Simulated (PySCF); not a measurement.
# C2H5Cl (chloroethane): levels of theory compared

We compute a comparison of 6 runs (B2PLYP/6-311+G**, BHLYP/6-311+G**, PBE/6-311+G**, TPSS/6-311+G**, revPBE/6-311+G**, wB97X/6-311+G**) of C2H5Cl (chloroethane). 

The calculation is run with PySCF 2.14.0.

## 1. The system as given

The species is C2H5Cl (8 atoms), meant as a singlet with charge 0. SMILES: `CCCl`. The coordinates come from a PBE0-D4/def2-TZVP relaxation.

Bond lengths: C1–C2 1.507 Å, C2–Cl3 1.788 Å, C1–H4 1.094 Å, C1–H5 1.091 Å, C1–H6 1.091 Å, C2–H7 1.089 Å, C2–H8 1.089 Å. Some angles: C1–C2–Cl3 111.4°, C1–C2–H7 111.9°, C1–C2–H8 111.9°, Cl3–C2–H7 106.3°, Cl3–C2–H8 106.3°, C2–C1–H4 109.6°, C2–C1–H5 111.0°, C2–C1–H6 111.0°, H7–C2–H8 108.7°, H4–C1–H5 108.4°.

## 2. A single-point energy at B2PLYP/6-311+G(d,p) (run 1)

start.xyz

```xyz
8

C     -0.443010     0.585800    -0.310980
C      0.277050    -0.619150     0.237130
Cl     1.866810    -0.174460     0.923480
H     -1.409310     0.279580    -0.722170
H      0.135050     1.058950    -1.106120
H     -0.620590     1.325030     0.471490
H      0.475020    -1.361020    -0.535740
H     -0.281020    -1.094720     1.042920
```

run.py

```python
from pyscf import gto, dft, mp

mol = gto.M(
    atom='start.xyz',
    basis='6-311+g**',
    verbose=4,
    max_memory=1860,
)

myscf = dft.RKS(mol)
myscf.xc = '0.53*HF + 0.47*B88, 0.73*LYP'
myscf.grids.level = 5
myscf.conv_tol = 1e-10
myscf.kernel()
if not myscf.converged:
    myscf = myscf.newton().run(myscf.mo_coeff, myscf.mo_occ)

pt = mp.MP2(myscf, frozen=7).run()
e_tot = myscf.e_tot + 0.27 * pt.e_corr
print('PT2 part  %.8f' % (0.27 * pt.e_corr))
print(f'total energy: {e_tot:.8f} hartree')
```

On the command line:

```sh
OMP_NUM_THREADS=1 python run.py
```

Log:

```text
PySCF version 2.14.0

[... 78 lines left out ...]
converged SCF energy = -539.070161453242
[... 1 line left out ...]
******** <class 'pyscf.mp.mp2.RMP2'> ********
nocc = 10, nmo = 97
frozen orbitals 7
E(RMP2) = -539.616641955694  E_corr = -0.546480502452915
E(SCS-RMP2) = -539.614137856371  E_corr = -0.543976403129293
E_corr(same-spin) = -0.129000230554852
E_corr(oppo-spin) = -0.417480271898063
PT2 part  -0.14754974
total energy: -539.21771119 hartree
```

It took 20 s on 1 thread of Arm Neoverse V1, shared host; peak memory 0.53 GiB.

## 3. The energy at BHLYP/6-311+G(d,p) (run 2)

input.py

```python
# CCCl
from pyscf import gto, dft

mol = gto.M(
    atom='''
C       -0.443010       0.585800      -0.310980
C        0.277050      -0.619150       0.237130
Cl       1.866810      -0.174460       0.923480
H       -1.409310       0.279580      -0.722170
H        0.135050       1.058950      -1.106120
H       -0.620590       1.325030       0.471490
H        0.475020      -1.361020      -0.535740
H       -0.281020      -1.094720       1.042920
''',
    verbose=3,
    max_memory=1860,
    basis='6-311+g**',
    charge=0,
)

mf = dft.RKS(mol)
mf.xc = 'bhandhlyp'
mf.grids.level = 5
mf.conv_tol = 1e-10
mf.kernel()
if not mf.converged:
    mf = mf.newton().run(mf.mo_coeff, mf.mo_occ)

energy = mf.e_tot
print('E = %.10f Eh' % energy)
```

On the command line:

```sh
OMP_NUM_THREADS=1 python input.py
```

Log:

```text
converged SCF energy = -539.404954702891
E = -539.4049547029 Eh
```

Run time: 20 s. Hardware: 1 thread of Arm Neoverse V1, shared host; peak memory 0.53 GiB.

## 4. The energy at PBE/6-311+G(d,p) (run 3)

job.py

```python
from pyscf import gto, dft

molecule = gto.M(
    atom=[
    ('C', (-0.443010, 0.585800, -0.310980)),
    ('C', (0.277050, -0.619150, 0.237130)),
    ('Cl', (1.866810, -0.174460, 0.923480)),
    ('H', (-1.409310, 0.279580, -0.722170)),
    ('H', (0.135050, 1.058950, -1.106120)),
    ('H', (-0.620590, 1.325030, 0.471490)),
    ('H', (0.475020, -1.361020, -0.535740)),
    ('H', (-0.281020, -1.094720, 1.042920)),
],
    max_memory=1860,
    basis='6-311+g**',
    spin=0,
    verbose=4,
    charge=0,
)

myscf = dft.RKS(molecule, xc='pbe')
myscf.conv_tol = 1e-10
myscf.grids.level = 5
myscf.kernel()
if not myscf.converged:
    myscf = myscf.newton().run(myscf.mo_coeff, myscf.mo_occ)

energy = myscf.e_tot
print('Final energy', energy)
```

On the command line:

```sh
OMP_NUM_THREADS=1 python job.py
```

Log:

```text
PySCF version 2.14.0

[... 79 lines left out ...]
converged SCF energy = -539.153933571095
Final energy -539.1539335710952
```

Run time: 19 s. Hardware: 1 thread of Arm Neoverse V1, shared host; peak memory 0.53 GiB.

Runs 4 to 5 aren't shown in full; the table further down has their settings and results.

## 5. A single-point energy at wB97X/6-311+G(d,p) (run 6)

job.py

```python
from pyscf import gto, dft

mol = gto.M(
    atom='''
C     -0.443010     0.585800    -0.310980
C      0.277050    -0.619150     0.237130
Cl     1.866810    -0.174460     0.923480
H     -1.409310     0.279580    -0.722170
H      0.135050     1.058950    -1.106120
H     -0.620590     1.325030     0.471490
H      0.475020    -1.361020    -0.535740
H     -0.281020    -1.094720     1.042920
''',
    verbose=3,
    basis='6-311+g**',
    spin=0,
    charge=0,
    max_memory=1860,
)

mf = dft.RKS(mol, xc='wb97x')
mf.conv_tol = 1e-10
mf.grids.level = 5
mf.kernel()
if not mf.converged:
    mf = mf.newton().run(mf.mo_coeff, mf.mo_occ)

energy = mf.e_tot
print('Final energy', energy)
```

On the command line:

```sh
OMP_NUM_THREADS=1 python job.py
```

Log:

```text
converged SCF energy = -539.435590264966
Final energy -539.4355902649662
```

Run time: 30 s. Hardware: 1 thread of Arm Neoverse V1, shared host; peak memory 0.53 GiB.

## 6. All runs side by side

```
run             level  frozen core orbitals  energy (Eh)  dipole moment (D)  HOMO energy (eV)  LUMO energy (eV)  wall time
  1  B2PLYP/6-311+G**                     7  -539.217711               2.27             -9.62              0.86       20 s
  2   BHLYP/6-311+G**                     –  -539.404955               2.26             -9.67              0.68       20 s
  3     PBE/6-311+G**                     –  -539.153934               2.12             -6.97             -0.48       19 s
  4    TPSS/6-311+G**                     –  -539.495595               2.17             -7.08             -0.28       43 s
  5  revPBE/6-311+G**                     –  -539.349516               2.12             -6.92             -0.45       19 s
  6   wB97X/6-311+G**                     –  -539.435590               2.24            -10.86              1.96       30 s
```

## 7. Outcome

| quantity | value |
| --- | --- |
| run 6: total energy | -539.43559 Eh |
| run 6: dipole moment | 2.24 D |
| run 6: HOMO energy | -10.86 eV |
| run 6: LUMO energy | 1.96 eV |
| run 6: HOMO–LUMO gap | 12.82 eV |

**Reading.** The dipole moment (its size) runs from 2.12 D (revPBE/6-311+G**) to 2.27 D (B2PLYP/6-311+G**). A double hybrid's value is that of its SCF part. The HOMO–LUMO gap runs from 6.47 eV (revPBE/6-311+G**) to 12.82 eV (wB97X/6-311+G**). Totals of different functionals can't be ranked against each other. All runs together took 2.5 min, the longest 43 s.
